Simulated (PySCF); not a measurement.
**C2H6S (dimethyl sulfide): SCS-MP2/cc-pVDZ**

Aim: the vertical singlet–triplet gap of C2H6S (dimethyl sulfide) at SCS-MP2/cc-pVDZ, from 2 runs. 

The results are computed with PySCF 2.14.0.

4 further runs of the same task are left out: 4 set aside as unsound or not needed.

**1. Starting point**

C2H6S has 9 atoms, charge 0, and is taken as a singlet. SMILES: `CSC`. Geometry: relaxed at PBE0-D4/def2-TZVP.

Bond lengths: C1–S2 1.795 Å, S2–C3 1.795 Å, C1–H4 1.092 Å, C1–H5 1.090 Å, C1–H6 1.092 Å, C3–H7 1.092 Å, C3–H8 1.090 Å, C3–H9 1.092 Å. Some angles: C1–S2–C3 99.4°, S2–C1–H4 111.2°, S2–C1–H5 107.2°, S2–C1–H6 111.2°, S2–C3–H7 111.2°, S2–C3–H8 107.2°, S2–C3–H9 111.2°, H4–C1–H5 108.7°, H4–C1–H6 109.7°, H5–C1–H6 108.7°.

**2. A single-point energy at SCS-MP2/cc-pVDZ**

The input, run.py:

```python
from pyscf import gto, mp

system = gto.M(
    atom='''
C     -0.474900     1.046900    -0.732500
S      0.826500    -0.185400    -0.836000
C      0.522600    -1.063400     0.700100
H     -1.461300     0.579200    -0.706700
H     -0.404700     1.666000    -1.627400
H     -0.347400     1.684100     0.145100
H     -0.474300    -1.508800     0.710500
H      1.262800    -1.861300     0.767400
H      0.639300    -0.403800     1.562500
''',
    max_memory=1860,
    verbose=3,
    spin=0,
    basis='cc-pvdz',
)

myscf = system.RHF()
myscf.conv_tol = 1e-10
myscf.kernel()
if not myscf.converged:
    myscf = myscf.newton().run(myscf.mo_coeff, myscf.mo_occ)

pt = mp.MP2(myscf, frozen=7).run()
e_final = myscf.e_tot + 1.2 * pt.e_corr_os + pt.e_corr_ss / 3
print('Final energy', e_final)
```

Started as:

```
$ OMP_NUM_THREADS=1 python run.py
```

The program printed:

```text
converged SCF energy = -476.758321600591
E(RMP2) = -477.187911397396  E_corr = -0.429589796805253
E(SCS-RMP2) = -477.189236095486  E_corr = -0.430914494894889
Final energy -477.18923609548585
```

Wall time 1.6 s (1 thread of Arm Neoverse V1, shared host); peak memory 0.16 GiB.

**3. The triplet, same level**

The input, run.py:

```python
from pyscf import gto, scf, mp

mol = gto.M(
    atom='''
C     -0.897431     1.978354    -1.384224
S      1.561859    -0.350355    -1.579811
C      0.987571    -2.009535     1.322997
H     -2.761457     1.094529    -1.335469
H     -0.764772     3.148284    -3.075340
H     -0.656491     3.182488     0.274199
H     -0.896297    -2.851219     1.342650
H      2.386346    -3.517347     1.450176
H      1.208102    -0.763071     2.952697
''',
    spin=2,
    verbose=3,
    charge=0,
    basis='cc-pvdz',
    max_memory=1860,
    unit='bohr',
)

hf = scf.UHF(mol)
hf.conv_tol = 1e-10
hf.kernel()
if not hf.converged:
    hf = hf.newton().run(hf.mo_coeff, hf.mo_occ)

pt = mp.MP2(hf, frozen=7).run()
e_tot = hf.e_tot + 1.2 * pt.e_corr_os + pt.e_corr_ss / 3
print('E(%s) = %.9f' % ('SCS-MP2', e_tot))
```

Started as:

```
$ OMP_NUM_THREADS=1 python run.py
```

The program printed:

```text
WARN: HOMO 0.0870737777985782 >= LUMO -0.247651142561269

converged SCF energy = -476.556254826749  <S^2> = 2.0178077  2S+1 = 3.0118484
E(UMP2) = -476.976130751128  E_corr = -0.419875924378647
E(SCS-UMP2) = -476.975122293181  E_corr = -0.418867466431547
E(SCS-MP2) = -476.975122293
```

Wall time 2.2 s (1 thread of Arm Neoverse V1, shared host); peak memory 0.17 GiB.

**4. What came out**

At SCS-MP2/cc-pVDZ, 7 core orbitals frozen:

| quantity | value |
| --- | --- |
| singlet: total energy | -477.18924 Eh |
| singlet: dipole moment (Hartree–Fock density) | 1.64 D |
| singlet: HOMO energy (Hartree–Fock orbitals) | -9.04 eV |
| singlet: LUMO energy (Hartree–Fock orbitals) | 4.86 eV |
| singlet: HOMO–LUMO gap (Hartree–Fock orbitals) | 13.90 eV |
| singlet: correlation energy (7 core orbitals frozen) | -430.9 mEh |
| triplet: total energy | -476.97512 Eh |
| triplet: dipole moment (Hartree–Fock density) | 1.14 D |
| triplet: HOMO energy (Hartree–Fock orbitals) (highest over α and β) | -3.10 eV |
| triplet: LUMO energy (Hartree–Fock orbitals) (lowest over α and β) | 0.63 eV |
| triplet: correlation energy (7 core orbitals frozen) | -418.9 mEh |
| triplet: ⟨S²⟩ of the reference determinant | 2.018 |
| vertical energy of the triplet above the singlet | 5.826 eV |

At this shape the triplet lies 5.83 eV (562 kJ/mol) above the singlet. Mulliken charges (triplet) of the mean-field density run from -0.16 on C1 to +0.06 on S2; they depend strongly on the basis.
